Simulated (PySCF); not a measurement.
# C3H5Cl (2-chloropropene): levels of theory compared

Wanted: a comparison of 6 runs (BLYP/def2-SVP, CAM-B3LYP/def2-SVP, PBE0/def2-SVP, SVWN5/def2-SVP, SCS-MP2/def2-SVP, CCSD(T)/def2-SVP) of C3H5Cl (2-chloropropene). Input form: a Python script.

Program for the calculation: PySCF 2.14.0.

1 further run of the same task is left out (set aside as unsound or not needed).

## 1. The molecule

C3H5Cl: 9 atoms, total charge 0, spin state singlet. As SMILES, `C=C(C)Cl`. The shape is that of a PBE0-D4/def2-TZVP optimisation.

Bond lengths: C1–C2 1.323 Å, C2–C3 1.486 Å, C2–Cl4 1.739 Å, C1–H5 1.081 Å, C1–H6 1.083 Å, C3–H7 1.093 Å, C3–H8 1.093 Å, C3–H9 1.091 Å. Some angles: C1–C2–C3 126.4°, C1–C2–Cl4 119.8°, C3–C2–Cl4 113.8°, C2–C1–H5 122.1°, C2–C1–H6 119.5°, C2–C3–H7 110.6°, C2–C3–H8 110.6°, C2–C3–H9 110.3°, H5–C1–H6 118.4°, H7–C3–H8 107.3°.

## 2. The energy at BLYP/def2-SVP (run 1)

Input file run.py:

```python
from pyscf import gto, dft

mol = gto.Mole()
mol.atom = '''
C       -0.231310       1.302260      -0.474160
C       -0.190530      -0.019610      -0.427330
C        0.323140      -0.847030       0.695450
Cl      -0.777200      -0.951810      -1.773520
H       -0.621600       1.834610      -1.330690
H        0.135450       1.878140       0.367040
H       -0.459760      -1.507750       1.076110
H        1.148070      -1.480680       0.360190
H        0.673750      -0.208140       1.506920
'''
mol.charge = 0
mol.spin = 0
mol.basis = 'def2-svp'
mol.max_memory = 1860
mol.verbose = 3
mol.build()

mf = dft.RKS(mol, xc='blyp')
mf.conv_tol = 1e-10
mf.grids.level = 5
mf.kernel()
if not mf.converged:
    mf = mf.newton().run(mf.mo_coeff, mf.mo_occ)

e_final = mf.e_tot
print('Final energy', e_final)
```

Run with:

```console
$ OMP_NUM_THREADS=1 python run.py
```

Standard output:

```text
converged SCF energy = -577.200570299416
Final energy -577.2005702994157
```

Wall time 19 s (1 thread of Arm Neoverse V1, shared host); peak memory 0.43 GiB.

## 3. A single-point energy at CAM-B3LYP/def2-SVP (run 2)

Input file input.py:

```python
from pyscf import gto, dft

mol = gto.Mole()
mol.atom = '''
C     -0.437113     2.460915    -0.896033
C     -0.360050    -0.037058    -0.807537
C      0.610646    -1.600655     1.314210
Cl    -1.468695    -1.798660    -3.351467
H     -1.174654     3.466910    -2.514640
H      0.255963     3.549170     0.693605
H     -0.868820    -2.849235     2.033553
H      2.169538    -2.798080     0.680660
H      1.273203    -0.393328     2.847666
'''
mol.charge = 0
mol.verbose = 4
mol.basis = 'def2-svp'
mol.spin = 0
mol.max_memory = 1860
mol.unit = 'bohr'
mol.build()

ks = dft.RKS(mol)
ks.xc = 'cam-b3lyp'
ks.conv_tol = 1e-10
ks.grids.level = 5
ks.kernel()
if not ks.converged:
    ks = ks.newton().run(ks.mo_coeff, ks.mo_occ)

e_final = ks.e_tot
print('E = %.10f Eh' % e_final)
```

Run with:

```console
$ OMP_NUM_THREADS=1 python input.py
```

Standard output:

```text
PySCF version 2.14.0

[... 79 lines left out ...]
converged SCF energy = -577.214138123012
E = -577.2141381230 Eh
```

It took 26 s on 1 thread of Arm Neoverse V1, shared host; peak memory 0.43 GiB.

Runs 3 to 5 aren't shown in full; the table further down has their settings and results.

## 4. A single-point energy at CCSD(T)/def2-SVP (run 6)

Input file mol.xyz:

```xyz
9

C     -0.231310     1.302260    -0.474160
C     -0.190530    -0.019610    -0.427330
C      0.323140    -0.847030     0.695450
Cl    -0.777200    -0.951810    -1.773520
H     -0.621600     1.834610    -1.330690
H      0.135450     1.878140     0.367040
H     -0.459760    -1.507750     1.076110
H      1.148070    -1.480680     0.360190
H      0.673750    -0.208140     1.506920
```

Input file calc.py:

```python
# C=C(C)Cl
from pyscf import gto, cc

system = gto.Mole()
system.atom = 'mol.xyz'
system.basis = 'def2-svp'
system.max_memory = 1860
system.verbose = 4
system.build()

hf = system.RHF()
hf.conv_tol = 1e-10
hf.kernel()
if not hf.converged:
    hf = hf.newton().run(hf.mo_coeff, hf.mo_occ)

mycc = cc.CCSD(hf, frozen=8)
mycc.kernel()
e_t = mycc.ccsd_t()
e_tot = mycc.e_tot + e_t
print('E = %.10f Eh' % e_tot)
```

Run with:

```console
$ OMP_NUM_THREADS=1 python calc.py
```

Standard output:

```text
PySCF version 2.14.0

[... 67 lines left out ...]
converged SCF energy = -575.761980323217
[... 1 line left out ...]
******** <class 'pyscf.cc.ccsd.CCSD'> ********
CC2 = 0
CCSD nocc = 12, nmo = 77
frozen orbitals 8
max_cycle = 50
direct = 0
conv_tol = 1e-07
conv_tol_normt = 1e-05
diis_space = 6
diis_start_cycle = 0
diis_start_energy_diff = 1e+09
Init t2, MP2 energy = -576.308647892617  E_corr(MP2) -0.546667569400227
Init E_corr(CCSD) = -0.546667569400244
cycle = 1  E_corr(CCSD) = -0.574576369074731  dE = -0.0279087997  norm(t1,t2) = 0.0560818
cycle = 2  E_corr(CCSD) = -0.587989260022007  dE = -0.0134128909  norm(t1,t2) = 0.0198779
cycle = 3  E_corr(CCSD) = -0.591142844789064  dE = -0.00315358477  norm(t1,t2) = 0.00860944
cycle = 4  E_corr(CCSD) = -0.592635820661851  dE = -0.00149297587  norm(t1,t2) = 0.0033386
cycle = 5  E_corr(CCSD) = -0.592525736595584  dE = 0.000110084066  norm(t1,t2) = 0.000816703
cycle = 6  E_corr(CCSD) = -0.592462057853703  dE = 6.36787419e-05  norm(t1,t2) = 0.000202843
cycle = 7  E_corr(CCSD) = -0.592465896889731  dE = -3.83903603e-06  norm(t1,t2) = 5.58461e-05
cycle = 8  E_corr(CCSD) = -0.592468850271837  dE = -2.95338211e-06  norm(t1,t2) = 1.57263e-05
cycle = 9  E_corr(CCSD) = -0.592468148670648  dE = 7.01601189e-07  norm(t1,t2) = 5.38199e-06
cycle = 10  E_corr(CCSD) = -0.59246816851103  dE = -1.98403814e-08  norm(t1,t2) = 2.2892e-06
CCSD converged
E(CCSD) = -576.3544484917277  E_corr = -0.5924681685110296
CCSD(T) correction = -0.0188622458332323
E = -576.3733107376 Eh
```

Run time: 26 s. Hardware: 1 thread of Arm Neoverse V1, shared host; peak memory 0.41 GiB.

## 5. Overview of the runs

| run | level | integration grid | frozen core orbitals | energy (Eh) | dipole moment (D) of the reference | HOMO energy (eV) | LUMO energy (eV) | wall time |
| --- | --- | --- | --- | --- | --- | --- | --- | --- |
| 1 | BLYP/def2-SVP | 5 | – | -577.200570 | 1.29 | -5.75 | -0.54 | 19 s |
| 2 | CAM-B3LYP/def2-SVP | 5 | – | -577.214138 | 1.46 | -8.46 | 1.52 | 26 s |
| 3 | PBE0/def2-SVP | 5 | – | -576.980802 | 1.52 | -7.19 | 0.26 | 18 s |
| 4 | SVWN5/def2-SVP | 5 | – | -574.683965 | 1.37 | -6.07 | -0.90 | 12 s |
| 5 | SCS-MP2/def2-SVP | – | 8 | -576.303377 | 1.73 | -9.80 | 4.27 | 2 s |
| 6 | CCSD(T)/def2-SVP | – | 8 | -576.373311 | 1.73 | -9.80 | 4.27 | 26 s |

## 6. Results

```
                                          quantity          value
                               run 6: total energy  -576.37331 Eh
       run 6: dipole moment (Hartree–Fock density)         1.73 D
        run 6: HOMO energy (Hartree–Fock orbitals)       -9.80 eV
        run 6: LUMO energy (Hartree–Fock orbitals)        4.27 eV
      run 6: HOMO–LUMO gap (Hartree–Fock orbitals)       14.07 eV
run 6: correlation energy (8 core orbitals frozen)     -611.3 mEh
                             run 6: (T) correction     -18.86 mEh
                              run 6: T1 diagnostic          0.009
```

Over runs 1, 2, 3, 4 the dipole moment (its size) runs from 1.29 D (BLYP/def2-SVP) to 1.52 D (PBE0/def2-SVP). Over runs 1, 2, 3, 4 the HOMO–LUMO gap runs from 5.18 eV (SVWN5/def2-SVP) to 9.97 eV (CAM-B3LYP/def2-SVP). Totals of different functionals can't be ranked against each other. All runs together took 1.7 min, the longest 26 s.
